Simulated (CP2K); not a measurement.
**MNDO run of C4N2 (2-butynedinitrile)**

What is the vertical singlet–triplet gap of C4N2 (2-butynedinitrile) at MNDO? 

Program for the calculation: CP2K 2026.2.

## (1) The system as given

C4N2: 6 atoms, total charge 0, spin state singlet. As SMILES, `N#CC#CC#N`. Geometry: relaxed at GFN2-xTB.

Bond lengths: N1–C2 1.149 Å, C2–C3 1.359 Å, C3–C4 1.215 Å, C4–C5 1.359 Å, C5–N6 1.149 Å. Angles: N1–C2–C3 179.7°, C2–C3–C4 179.5°, C3–C4–C5 179.3°, C4–C5–N6 179.9°.

## (2) A single-point energy at MNDO

The input, run.inp:

```
&GLOBAL
  PROJECT run
  RUN_TYPE ENERGY
  PRINT_LEVEL MEDIUM
&END GLOBAL
&FORCE_EVAL
  METHOD QS
  &DFT
    CHARGE 0
    MULTIPLICITY 1
    &QS
      METHOD MNDO
      EPS_DEFAULT 1.0E-10
      &SE
        &COULOMB
          CUTOFF [angstrom] 50
          RC_RANGE [angstrom] 0
        &END COULOMB
        &EXCHANGE
          CUTOFF [angstrom] 50
          RC_RANGE [angstrom] 0
        &END EXCHANGE
      &END SE
    &END QS
    # no periodic images
    &POISSON
      PERIODIC NONE
      POISSON_SOLVER ANALYTIC
    &END POISSON
    &SCF
      SCF_GUESS ATOMIC
      EPS_SCF 1.0E-06
      MAX_SCF 50
      &OT ON
        MINIMIZER DIIS
        PRECONDITIONER FULL_ALL
      &END OT
      &OUTER_SCF
        EPS_SCF 1.0E-06
        MAX_SCF 5
      &END OUTER_SCF
    &END SCF
    &PRINT
      &MOMENTS
        PERIODIC F
        REFERENCE COM
        MAX_MOMENT 1
      &END MOMENTS
      &MO_CUBES
        NLUMO 3
        NHOMO -1
        WRITE_CUBE F
      &END MO_CUBES
      &HIRSHFELD OFF
      &END HIRSHFELD
    &END PRINT
  &END DFT
  &SUBSYS
    &CELL
      ABC [angstrom] 16 22 17.6
      PERIODIC NONE
    &END CELL
    &COORD
      N      8.015865     7.985895     9.588650
      C      8.010145     9.098525     9.301960
      C      8.003055    10.413025     8.957080
      C      7.990275    11.590415     8.656680
      C      7.987255    12.904065     8.308280
      N      7.984135    14.014105     8.011350
    &END COORD
  &END SUBSYS
&END FORCE_EVAL
```

Launch:

```sh
OMP_NUM_THREADS=1 cp2k.psmp -i run.inp -o run.out
```

Output (excerpt; [...] marks lines left out):

```text
CP2K| version string:                                       CP2K version 2026.2
[...]
 GLOBAL| Method name                                                        CP2K
[...]
 GLOBAL| Run type                                                         ENERGY
[...]
                             - Atoms:                                          6
[...]
                             - Spherical basis functions:                     24
[...]
 Number of electrons:                                                         26
[...]
     1 OT DIIS     0.15E+00    0.0     0.51388299       -26.9093838980 -2.69E+01
[...]
    11 OT DIIS     0.15E+00    0.0     0.00000084       -33.8716513161 -3.76E-10
  *** SCF run converged in    11 steps ***
  Core-core repulsion energy [eV]:                           1558.17403626015880
  Core Hamiltonian energy [eV]:                             -1455.80465413511024
  Two-electron integral energy [eV]:                        -2048.12777588552581
  Electronic energy [eV]:                                   -2479.86854207787292
  Total energy [eV]:                                         -921.69450581771423
  Atomic reference energy [eV]:                               926.57707752698082
  Heat of formation [kcal/mol]:                               112.59478736508356
[...]
 SE_DIPOLE| Moment [Debye]          0.00392328      -0.00290181      -0.01102417
 SE_DIPOLE| Derivative [a.u.]       0.00000000       0.00000000       0.00000000
 *** WARNING in qs_scf_post_se.F:140 :: Printing of MO cube files not ***
 *** implemented for Semi-Empirical method.                           ***
 ENERGY| Total FORCE_EVAL ( QS ) energy [hartree]            -33.871651316095843
[...]
```

Wall time 0.56 s (1 thread of Arm Neoverse V2, shared host).

## (3) The triplet, same level

The input, molecule.inp:

```
&GLOBAL
  PROJECT molecule
  RUN_TYPE ENERGY
  PRINT_LEVEL MEDIUM
&END GLOBAL
&FORCE_EVAL
  METHOD QS
  &DFT
    MULTIPLICITY 3
    LSD T
    &QS
      METHOD MNDO
      EPS_DEFAULT 1.0E-10
      &SE
        &COULOMB
          CUTOFF [angstrom] 50
          RC_RANGE [angstrom] 0
        &END COULOMB
        &EXCHANGE
          CUTOFF [angstrom] 50
          RC_RANGE [angstrom] 0
        &END EXCHANGE
      &END SE
    &END QS
    &POISSON
      PERIODIC NONE
      POISSON_SOLVER ANALYTIC
    &END POISSON
    &SCF
      SCF_GUESS ATOMIC
      EPS_SCF 1.0E-06
      MAX_SCF 80
      ADDED_MOS 2
      &DIAGONALIZATION
        ALGORITHM STANDARD
      &END DIAGONALIZATION
      &MIXING
        METHOD DIRECT_P_MIXING
        ALPHA 0.4
      &END MIXING
    &END SCF
    &PRINT
      &MOMENTS
        PERIODIC F
        REFERENCE COM
        MAX_MOMENT 1
      &END MOMENTS
      &MO ON
        ENERGIES T
        OCCUPATION_NUMBERS T
        NDIGITS 6
        &EACH
          QS_SCF 0
        &END EACH
        ADD_LAST NUMERIC
      &END MO
      &HIRSHFELD OFF
      &END HIRSHFELD
    &END PRINT
  &END DFT
  &SUBSYS
    &CELL
      ABC 16 22 17.6
      PERIODIC NONE
    &END CELL
    &COORD
      N      8.015865     7.985895     9.588650
      C      8.010145     9.098525     9.301960
      C      8.003055    10.413025     8.957080
      C      7.990275    11.590415     8.656680
      C      7.987255    12.904065     8.308280
      N      7.984135    14.014105     8.011350
    &END COORD
  &END SUBSYS
&END FORCE_EVAL
```

Launch:

```sh
OMP_NUM_THREADS=1 cp2k.psmp -i molecule.inp -o molecule.out
```

Output (excerpt; [...] marks lines left out):

```text
CP2K| version string:                                       CP2K version 2026.2
[...]
 GLOBAL| Method name                                                        CP2K
[...]
 GLOBAL| Run type                                                         ENERGY
[...]
                             - Atoms:                                          6
[...]
                             - Spherical basis functions:                     24
[...]
 Number of electrons:                                                         14
[...]
     1 P_Mix/Diag. 0.40E+00    0.0     0.44126795       -25.6010579020 -2.56E+01
[...]
    34 DIIS/Diag.  0.69E-06    0.0     0.00000049       -33.7449437723 -1.18E-10
  *** SCF run converged in    34 steps ***
  Core-core repulsion energy [eV]:                           1558.17403626015880
  Core Hamiltonian energy [eV]:                             -1452.04619298736316
  Two-electron integral energy [eV]:                        -2048.74892295604650
  Electronic energy [eV]:                                   -2476.42065446538618
  Total energy [eV]:                                         -918.24661820522761
  Atomic reference energy [eV]:                               926.57707752698082
  Heat of formation [kcal/mol]:                               192.10497087142059
[...]
 SE_DIPOLE| Moment [Debye]          0.00243888      -0.00229473      -0.00823513
 SE_DIPOLE| Derivative [a.u.]       0.00000000       0.00000000       0.00000000
 ENERGY| Total FORCE_EVAL ( QS ) energy [hartree]            -33.744943772272933
[...]
```

It took 0.24 s on 1 thread of Arm Neoverse V2, shared host.

## (4) What came out

At MNDO:

| quantity | value |
| --- | --- |
| singlet: total energy | -33.87165 Eh |
| singlet: dipole moment | 0.01 D |
| singlet: heat of formation | 112.6 kcal/mol |
| triplet: total energy | -33.74494 Eh |
| triplet: dipole moment | 0.01 D |
| triplet: HOMO energy (highest over α and β) | -8.31 eV |
| triplet: LUMO energy (lowest over α and β) | -4.06 eV |
| triplet: heat of formation | 192.1 kcal/mol |
| vertical energy of the triplet above the singlet | 3.448 eV |

**Reading.** At this shape the triplet lies 3.45 eV (333 kJ/mol) above the singlet.
